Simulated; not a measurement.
Reaction (formal exchange of groups at a C–C bond): `NCCN` + `CCF` → `NCCCF` + CH₃NH₂

Program: an electronic-structure code. Geometries: PBE0-D4/def2-TZVP. ΔE: electronic, gas phase. CCSD(T)/CBS is the MP2 limit (def2-TZVPP, def2-QZVPP) plus CCSD(T) − MP2 in def2-TZVPP, frozen cores. DFT in def2-TZVPP. One conformer a species, not always the lowest.

| species | r2SCAN0 energy (Eh) |
| --- | --- |
| `NCCN` | -190.46303 |
| `CCF` | -179.02292 |
| `NCCCF` | -273.65504 |
| CH₃NH₂ | -95.82587 |

Work out ΔE.

ΔE = (-273.65504) + (-95.82587) − (-190.46303) − (-179.02292) = 0.00504 Eh = +0.14 eV. CCSD(T)/CBS gives +0.13 eV.

What do rigid-rotor, harmonic-oscillator terms from PBE0-D4/def2-TZVP frequencies (298.15 K, 1 bar) make of the CCSD(T)/CBS value? (An estimate is asked.)

The program gave: ΔZPE = -0.01 eV, ΔH = +0.13 eV, ΔS = 4 J/(mol·K), ΔG = +0.12 eV.

Largest T1 diagnostic among the species: 0.010.

Leaving LDA and LC-ωPBE aside and taking each functional with its dispersion term where it has one, the values, not all of them listed here, spread over 0.03 eV, from ωB97X-V to BLYP-D4. LDA lies +0.04 eV from PBE without D4.

Wall-clock times of runs on species here (7 to 13 atoms): BLYP-D4/def2-TZVPP single point (4 runs), 0.9 to 1.6 s each; PBE0-D4/def2-TZVP vibrational analysis (4 runs), 25 s to 1.8 min each. They ran on 2 to 4 threads of Arm Neoverse V1 or Intel Xeon Platinum 8581C (where recorded). Some hosts were shared, and the program was a development build.
